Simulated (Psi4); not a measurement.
# BH2Cl− (SMILES [BH2-]Cl) at UHF/STO-3G

Aim: the vertical doublet–quartet gap of BH2Cl− at UHF/STO-3G, from 2 runs. 

The calculation is run with Psi4 1.11.

**1. The molecule**

BH2Cl−: 4 atoms, total charge -1, spin state doublet. As SMILES, `[BH2-]Cl`. Geometry: relaxed at GFN2-xTB.

Bond lengths: B1–Cl2 1.923 Å, B1–H3 1.212 Å, B1–H4 1.212 Å. Angles: Cl2–B1–H3 107.8°, Cl2–B1–H4 107.8°, H3–B1–H4 115.8°.

**2. A single-point energy at UHF/STO-3G**

Contents of calc.inp:

```
memory 1600 mb

molecule molecule1 {
  -1 2
  B     -0.072740    -0.194320    -0.337270
  Cl     1.390160     0.062360     0.884750
  H     -0.963970    -0.752550     0.264630
  H     -0.353460     0.884500    -0.812110
  units angstrom
  symmetry c1
  no_reorient
  no_com
}

set {
  basis         STO-3G
  reference     uhf
  puream        true
  e_convergence 1e-09
  d_convergence 1e-08
  scf_type      pk
  maxiter       200
}

e_tot, wfn = energy("hf", return_wfn=True)
oeprop(wfn, "QUADRUPOLE", "WIBERG_LOWDIN_INDICES", "MAYER_INDICES", title="HF")
```

Run with:

```sh
$ psi4 calc.inp calc.out -n 1
```

calc.out:

```text
[...]
  Running in c1 symmetry.
[...]
  Nuclear repulsion =   35.018506622506017
[...]
  Multiplicity = 2
[...]
  Nalpha       = 13
  Nbeta        = 12
[...]
    Number of basis functions: 16
[...]
   @UHF iter   1:  -479.98340565587313   -1.27215e+00   4.04112e-03 DIIS/ADIIS
[...]
   @UHF iter  11:  -479.98849926273886   -9.09495e-13   8.64071e-09 DIIS
[...]
   @S^2 Observed:                7.551466699E-01
[...]
    Orbital Energies [Eh]
    ---------------------
    Alpha Occupied:
       1A   -103.285016     2A     -9.987343     3A     -7.429643
       4A     -7.427515     5A     -7.427024     6A     -7.022216
       7A     -0.687487     8A     -0.353767     9A     -0.173907
      10A     -0.136842    11A     -0.108145    12A     -0.069069
      13A      0.052125
    Alpha Virtual:
      14A      0.757728    15A      1.025333    16A      1.030983
    Beta Occupied:
[...]
  @UHF Final Energy:  -479.98849926273886
   => Energetics <=
    Nuclear Repulsion Energy =             35.0185066225060169
    One-Electron Energy =                -741.9805275103969961
    Two-Electron Energy =                 226.9735216251521308
    Total Energy =                       -479.9884992627388556
  UHF NO Occupations:
  HONO-2 :   11  A 1.9991388
  HONO-1 :   12  A 1.9990584
[...]
 Multipole Moments:
 ------------------------------------------------------------------------------------
     Multipole            Electronic (a.u.)      Nuclear  (a.u.)        Total (a.u.)
 ------------------------------------------------------------------------------------
 L = 1.  Multiply by 2.5417464519 to convert [e a0] to [Debye]
 Dipole X            :        -42.4548406           41.4824931           -0.9723475
 Dipole Y            :         -0.4018342            0.4166279            0.0147937
 Dipole Z            :        -24.7319291           24.2015713           -0.5303578
 Magnitude           :                                                    1.1076813
 L = 2.  Multiply by 1.3450342976 to convert [e a0^2] to [Debye ang]
 Quadrupole XX       :       -140.3104423          121.1801200          -19.1303222
 Quadrupole XY       :         -7.4610755            6.9893269           -0.4717486
[...]
```

Run time: 2.3 s. Hardware: 1 thread of Intel Xeon Platinum 8488C (Sapphire Rapids), shared host; peak memory 0.18 GiB.

**3. The quartet: energy and gradient at UHF/STO-3G**

Contents of job.inp:

```
memory 1600 mb

molecule {
  -1 4
  B     -0.072740    -0.194320    -0.337270
  Cl     1.390160     0.062360     0.884750
  H     -0.963970    -0.752550     0.264630
  H     -0.353460     0.884500    -0.812110
  symmetry c1
  no_reorient
  no_com
}

set {
  basis STO-3G
  reference uhf
  puream true
  e_convergence 1e-09
  d_convergence 1e-08
  scf_type pk
  maxiter 200
}

e_tot, wfn = gradient("scf", return_wfn=True)
oeprop(wfn, "MULLIKEN_CHARGES", "WIBERG_LOWDIN_INDICES", "DIPOLE")
print_variables()
```

Run with:

```sh
$ psi4 -n 1 job.inp job.out
```

job.out:

```text
[...]
  Running in c1 symmetry.
[...]
  Nuclear repulsion =   35.018506622506017
[...]
  Multiplicity = 4
[...]
  Nalpha       = 14
  Nbeta        = 11
[...]
    Number of basis functions: 16
[...]
   @UHF iter   1:  -479.51347145899734   -8.02216e-01   7.54906e-03 DIIS/ADIIS
[...]
   @UHF iter  21:  -479.54453841847470   -1.79057e-11   5.31196e-09 DIIS
[...]
   @S^2 Observed:                3.752476171E+00
[...]
    Orbital Energies [Eh]
    ---------------------
    Alpha Occupied:
       1A   -103.414551     2A    -10.108602     3A     -7.563259
       4A     -7.547552     5A     -7.543253     6A     -6.770210
       7A     -0.783328     8A     -0.333540     9A     -0.241954
      10A     -0.192710    11A     -0.171876    12A     -0.074035
      13A      0.138885    14A      0.360457
    Alpha Virtual:
      15A      1.103507    16A      1.125353
    Beta Occupied:
[...]
  @UHF Final Energy:  -479.54453841847470
   => Energetics <=
    Nuclear Repulsion Energy =             35.0185066225060169
    One-Electron Energy =                -740.9645018318781240
    Two-Electron Energy =                 226.4014567908973845
    Total Energy =                       -479.5445384184747013
  UHF NO Occupations:
  HONO-2 :   12  A 1.0000000
  HONO-1 :   13  A 1.0000000
[...]
  -Total Gradient:
     Atom            X                  Y                   Z
    ------   -----------------  -----------------  -----------------
       1        0.194195996076     0.039165082194     0.172085456981
       2       -0.193858826885    -0.035402069956    -0.165061644171
       3       -0.005708656335    -0.016306451813     0.005551176389
       4        0.005371487136     0.012543439575    -0.012574989202
[...]
 Multipole Moments:
 ------------------------------------------------------------------------------------
     Multipole            Electronic (a.u.)      Nuclear  (a.u.)        Total (a.u.)
 ------------------------------------------------------------------------------------
 L = 1.  Multiply by 2.5417464519 to convert [e a0] to [Debye]
 Dipole X            :        -41.4219187           41.4824931            0.0605744
 Dipole Y            :         -0.2257822            0.4166279            0.1908457
 Dipole Z            :        -23.8637196           24.2015713            0.3378517
 Magnitude           :                                                    0.3927278
[...]
  Mulliken Charges: (a.u.)
   Center  Symbol    Alpha    Beta     Spin     Total
       1     B     3.74346  1.69514  2.04832 -0.43860
       2    CL     8.99709  8.13583  0.86126 -0.13292
       3     H     0.63075  0.58216  0.04858 -0.21291
       4     H     0.62871  0.58686  0.04184 -0.21557
   Total alpha = 14.00000, Total beta = 11.00000, Total charge = -1.00000
  Wiberg Bond Indices using Orthogonal Lowdin Orbitals:
  Total Bond Index:
  Irrep: 1 Size: 4 x 4
[...]
```

Run time: 2.4 s. Hardware: 1 thread of Intel Xeon Platinum 8488C (Sapphire Rapids), shared host; peak memory 0.18 GiB.

**4. Outcome**

At UHF/STO-3G:

| quantity | value |
| --- | --- |
| doublet: total energy | -479.98850 Eh |
| doublet: HOMO energy (highest over α and β) | 1.42 eV |
| doublet: LUMO energy (lowest over α and β) | 17.61 eV |
| doublet: ⟨S²⟩ | 0.755 |
| quartet: total energy | -479.54454 Eh |
| quartet: HOMO energy (highest over α and β) | 9.81 eV |
| quartet: ⟨S²⟩ | 3.752 |
| quartet: largest force on an atom | 13.494 eV/Å |
| vertical energy of the quartet above the doublet | 12.081 eV |

**Reading.** At this shape the quartet lies 12.08 eV (279 kcal/mol) above the doublet. For an anion a state so high probably lies above electron detachment. In a minimal basis such a difference can be off by several eV, whatever the method. The HOMO (doublet) lies at positive energy, 1.42 eV: the electron is unbound at this level or held by a compact basis; values depend on the basis. Mulliken charges (quartet) run from -0.44 on B1 to -0.13 on Cl2. The HOMO (quartet) lies at positive energy, 9.81 eV: the electron is unbound at this level or held by a compact basis; values depend on the basis.
